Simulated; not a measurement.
# C3H6O2: rigid torsion scan in Python

Aim: a rigid torsion scan, for C3H6O2, run from a script. SMILES: CC(=O)OC.

Computed with the Python package of the program. The levels of theory stand in the script.

### 1 The structure

Bond lengths: C1–C2 1.498 Å, C2–O3 1.223 Å, C2–O4 1.361 Å, O4–C5 1.428 Å, C1–H6 1.093 Å, C1–H7 1.094 Å, C1–H8 1.093 Å, C5–H9 1.093 Å, C5–H10 1.094 Å, C5–H11 1.095 Å. Angles (14 of 16 angles, heavy atoms first): C1–C2–O3 124.4°, C1–C2–O4 110.0°, O3–C2–O4 125.6°, C2–O4–C5 113.9°, C2–C1–H6 109.8°, C2–C1–H7 109.3°, C2–C1–H8 109.8°, O4–C5–H9 108.0°, O4–C5–H10 110.5°, O4–C5–H11 110.5°, H6–C1–H7 108.6°, H6–C1–H8 110.7°, H7–C1–H8 108.6°, H9–C5–H10 108.5°.

No structure file is read: the coordinates are typed or built in the script.

### 2 Script

Input file c3h6o2.py:

```python
import dft
from ase import Atoms

BASIS = "cc-pVDZ"
FUNCTIONAL = "pbe0"
FORCE_TOL = 0.02
METHOD = "mp2"

atoms = Atoms(["C", "C", "O", "O", "C", "H", "H", "H", "H", "H", "H"], positions=[
    (1.7893, 0.1125, 0.3435),
    (0.4474, 0.2198, -0.3137),
    (0.2539, 0.7175, -1.4137),
    (-0.51, -0.3153, 0.4926),
    (-1.8274, -0.2565, -0.0556),
    (1.7862, 0.6667, 1.2854),
    (2.5498, 0.5453, -0.3128),
    (2.035, -0.9384, 0.5154),
    (-2.5146, -0.7087, 0.6648),
    (-2.1295, 0.783, -0.2171),
    (-1.8801, -0.8259, -0.9889),
])

first = (
    dft.Crystal.molecule_from_ase(atoms).calculation()
    .basis(gaussian=BASIS)
    .functional(FUNCTIONAL)
    .relax(force_tolerance=FORCE_TOL, max_steps=80)
)
atoms.positions = first.run(threads=1, pin="off").report["positions_ang"]

start = atoms.get_dihedral(2, 1, 0, 5)
energies = {}
for turn in range(0, 121, 15):
    turned = atoms.copy()
    turned.set_dihedral(2, 1, 0, 5, start + turn, indices=[0, 5, 6, 7])
    base = (
        dft.Crystal.molecule_from_ase(turned).calculation()
        .basis(gaussian=BASIS)
        .correlation(METHOD)
    )
    energies[round((start + turn) % 360)] = base.run(threads=1, pin="off").report["free_energy_ev"]
floor = min(energies.values())
print("dihedral O2-C1-C0-H5 (deg)   E - E(min) (kJ/mol)")
for angle, e in sorted(energies.items()):
    print(f"{angle:8d} {96.485332 * (e - floor):14.3f}  " + "#" * int(30 * (e - floor) / max(max(energies.values()) - floor, 1e-9)))
```

### 3 What the engine is handed

The package turns the script's settings into the engine's input (first run):

```yaml
crystal:
  periodic: [false, false, false]
  atoms:
    - { symbol: C, position_ang: [1.7893, 0.1125, 0.3435] }
    - { symbol: C, position_ang: [0.4474, 0.2198, -0.3137] }
    - { symbol: O, position_ang: [0.2539, 0.7175, -1.4137] }
    - { symbol: O, position_ang: [-0.51, -0.3153, 0.4926] }
    - { symbol: C, position_ang: [-1.8274, -0.2565, -0.0556] }
    - { symbol: H, position_ang: [1.7862, 0.6667, 1.2854] }
    - { symbol: H, position_ang: [2.5498, 0.5453, -0.3128] }
    - { symbol: H, position_ang: [2.035, -0.9384, 0.5154] }
    - { symbol: H, position_ang: [-2.5146, -0.7087, 0.6648] }
    - { symbol: H, position_ang: [-2.1295, 0.783, -0.2171] }
    - { symbol: H, position_ang: [-1.8801, -0.8259, -0.9889] }
basis:
  gaussian:
    orbitals: cc-pVDZ
hamiltonian:
  xc: pbe0
relax:
  f_tol: 0.02
  max_steps: 80
```

### 4 Running it

On the command line:

```console
$ python c3h6o2.py
```

The log of the run:

```text
dihedral O2-C1-C0-H5 (deg)   E - E(min) (kJ/mol)
     121          0.000
     136          0.324  ###
     151          1.127  #############
     166          1.995  #######################
     181          2.509  ##############################
     196          2.468  #############################
     211          1.966  #######################
     226          1.322  ###############
     241          0.896  ##########
```

Run time: 38 s. Hardware: 1 thread of Intel Xeon Platinum 8375C at 2.90GHz (Ice Lake), shared host; peak memory 0.28 GiB.

Lines on the test bed's own set-up are left out of the output.

### 5 Path of the relaxation of run 0

Relaxation path:

```
step  E - E(step 1) (eV)  largest force component (eV/Å)
   1              0.0000                          1.4529
   2             -0.0484                          0.2558
   3             -0.0531                          0.0447
   4             -0.0532                          0.0147
```

Step 1 is the start.

Before: Bond lengths: C1–C2 1.498 Å, C2–O3 1.223 Å, C2–O4 1.361 Å, O4–C5 1.428 Å, C1–H6 1.093 Å, C1–H7 1.094 Å, C1–H8 1.093 Å, C5–H9 1.093 Å, C5–H10 1.094 Å, C5–H11 1.095 Å. Angles (14 of 16 angles, heavy atoms first): C1–C2–O3 124.4°, C1–C2–O4 110.0°, O3–C2–O4 125.6°, C2–O4–C5 113.9°, C2–C1–H6 109.8°, C2–C1–H7 109.3°, C2–C1–H8 109.8°, O4–C5–H9 108.0°, O4–C5–H10 110.5°, O4–C5–H11 110.5°, H6–C1–H7 108.6°, H6–C1–H8 110.7°, H7–C1–H8 108.6°, H9–C5–H10 108.5°.

After: Bond lengths: C1–C2 1.501 Å, C2–O3 1.206 Å, C2–O4 1.347 Å, O4–C5 1.425 Å, C1–H6 1.100 Å, C1–H7 1.095 Å, C1–H8 1.100 Å, C5–H9 1.096 Å, C5–H10 1.100 Å, C5–H11 1.100 Å. Angles (14 of 16 angles, heavy atoms first): C1–C2–O3 125.9°, C1–C2–O4 110.9°, O3–C2–O4 123.3°, C2–O4–C5 114.7°, C2–C1–H6 109.9°, C2–C1–H7 109.5°, C2–C1–H8 109.9°, O4–C5–H9 105.8°, O4–C5–H10 110.9°, O4–C5–H11 110.9°, H6–C1–H7 110.2°, H6–C1–H8 107.2°, H7–C1–H8 110.2°, H9–C5–H10 110.5°.

Run 0 is this relaxation; the runs after it count from 1.

### 6 Run by run

The 9 runs, in the order started:

```csv
run,turn (°),energy from run 1 (eV),iterations in all,CPU time (s)
1,0,0.0000,16,1.6
2,15,0.0034,16,1.7
3,30,0.0117,16,1.8
4,45,0.0207,16,1.8
5,60,0.0260,16,1.5
6,75,0.0256,16,2.1
7,90,0.0204,16,1.6
8,105,0.0137,16,1.9
9,120,0.0093,16,2
```

### 7 Outcome

```
              quantity     value
         runs compared         9
       range of energy  0.026 eV
lowest point, turn (°)         0
```

What this shows: The lowest point lies at a turn of 0°, the highest 0.026 eV (2.5 kJ/mol) above it at 60°. The grid can miss the true lowest and highest points, and the rest of the molecule is held rigid. Run 0: The relaxation took 3 moves; the largest shift is 0.048 Å, of atom 9 (H). The scan is rigid and the energies are electronic, in a modest basis. With rigid groups the curve can differ much from the relaxed path, the start wasn't checked as a minimum of this torsion, and equivalent turns needn't return to the same energy. The start is relaxed with a density functional and scanned with the wavefunction method, so it isn't exactly that method's minimum.
